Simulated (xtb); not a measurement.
xtb input:

```bash
xtb mol.xyz --gfn 1 --opt tight --chrg 0 --uhf 0
```
mol.xyz:
```
9

O      0.00698159    -0.00938093     1.15639185
C      0.01002135     1.09121187     0.35485194
C     -0.00584318    -1.09682594     0.33719784
C     -0.00057460     0.72400222    -0.94957313
C     -0.01096108    -0.70850213    -0.96113124
H      0.01993172     2.04136423     0.85814072
H     -0.00976940    -2.05501900     0.82508919
H     -0.00100663     1.38402074    -1.80017025
H     -0.02086345    -1.35463467    -1.82226699
```

Q: Predict the final energy.

A: -15.28629 Eh (GFN1-xTB).
